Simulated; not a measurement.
Total energies of C5H8, SMILES `C=C/C=C/C`.

```xyz
13

C     2.471    0.975    0.076
C     1.223    0.799    0.508
C     0.233   -0.019   -0.159
C    -1.015   -0.190    0.282
C    -2.050   -1.024   -0.382
H     3.175    1.600    0.612
H     2.826    0.497   -0.832
H     0.901    1.294    1.423
H     0.547   -0.518   -1.075
H    -1.310    0.317    1.200
H    -2.928   -0.425   -0.648
H    -2.407   -1.816    0.285
H    -1.666   -1.490   -1.291
```

Total charge 0; spin multiplicity 1. The geometry is a stationary point of PBE0-D4/def2-TZVP. It is one conformer, not always the lowest. Basis def2-TZVPP.

RPA on PBE orbitals: Hartree–Fock energy of these orbitals -193.98832 Eh, correlation -1.37321 Eh (frozen core).

```csv
functional,kind,energy without D4 (Eh),D4 term (kJ/mol)
B97M-V,meta-GGA with VV10,-195.39019,–
PBE-QIDH,double hybrid,-195.10282,–
```

Task: Give the same for LDA (SPW92), PBE, revPBE, BLYP, r2SCAN, PBE0, B3LYP, r2SCANh, r2SCAN0, HSE06 (plane-wave form), BHLYP, CAM-B3LYP, LC-ωPBE, ωB97X-V, ωB97M-V, B2PLYP. (Best estimate.)

Result: the program gave:
```json
{"functional": "LDA (SPW92)", "kind": "LDA", "energy without D4 (Eh)": "-193.52834", "D4 term (kJ/mol)": "–"}
{"functional": "PBE", "kind": "GGA", "energy without D4 (Eh)": "-195.10802", "D4 term (kJ/mol)": "-21.6"}
{"functional": "revPBE", "kind": "GGA", "energy without D4 (Eh)": "-195.32460", "D4 term (kJ/mol)": "-76.2"}
{"functional": "BLYP", "kind": "GGA", "energy without D4 (Eh)": "-195.28312", "D4 term (kJ/mol)": "-48.6"}
{"functional": "r2SCAN", "kind": "meta-GGA", "energy without D4 (Eh)": "-195.25673", "D4 term (kJ/mol)": "-5.6"}
{"functional": "PBE0", "kind": "global hybrid, 25 % exact exchange", "energy without D4 (Eh)": "-195.13531", "D4 term (kJ/mol)": "-18.1"}
{"functional": "B3LYP", "kind": "global hybrid, 20 %", "energy without D4 (Eh)": "-195.39473", "D4 term (kJ/mol)": "-34.3"}
{"functional": "r2SCANh", "kind": "meta-GGA hybrid, 10 %", "energy without D4 (Eh)": "-195.24853", "D4 term (kJ/mol)": "-5.9"}
{"functional": "r2SCAN0", "kind": "meta-GGA hybrid, 25 %", "energy without D4 (Eh)": "-195.23725", "D4 term (kJ/mol)": "-6.4"}
{"functional": "HSE06 (plane-wave form)", "kind": "screened hybrid", "energy without D4 (Eh)": "-195.12337", "D4 term (kJ/mol)": "-16.6"}
{"functional": "BHLYP", "kind": "global hybrid, 50 %", "energy without D4 (Eh)": "-195.25667", "D4 term (kJ/mol)": "-23.6"}
{"functional": "CAM-B3LYP", "kind": "range-separated hybrid", "energy without D4 (Eh)": "-195.26488", "D4 term (kJ/mol)": "-18.0"}
{"functional": "LC-ωPBE", "kind": "long-range corrected hybrid", "energy without D4 (Eh)": "-195.24111", "D4 term (kJ/mol)": "–"}
{"functional": "ωB97X-V", "kind": "range-separated hybrid GGA with VV10", "energy without D4 (Eh)": "-195.31989", "D4 term (kJ/mol)": "–"}
{"functional": "ωB97M-V", "kind": "range-separated hybrid meta-GGA with VV10", "energy without D4 (Eh)": "-195.27464", "D4 term (kJ/mol)": "–"}
{"functional": "B2PLYP", "kind": "double hybrid", "energy without D4 (Eh)": "-195.19640", "D4 term (kJ/mol)": "–"}
```

B3LYP takes the VWN-RPA correlation (the form of Gaussian; ORCA's B3LYP/G). HSE06 is the plane-wave form, built on full-range PBE exchange. The double hybrids freeze the cores in their second-order part.

LC-ωPBE has ω = 0.4 bohr⁻¹.

Wall-clock times of runs on this molecule (13 atoms): LC-wPBE/def2-TZVPP single point, 2.2 s; PBE0-D4/def2-TZVPP single point, 2.4 s; wB97X-V/def2-TZVPP single point, 6.5 s; wB97M-V/def2-TZVPP single point, 10 s; PBE0-D4/def2-TZVP relaxation, 23 s; PBE0-D4/def2-TZVP vibrational analysis, 2.5 min. They ran on 4 threads of Arm Neoverse V1 (where recorded). Some hosts were shared, and the program was a development build.
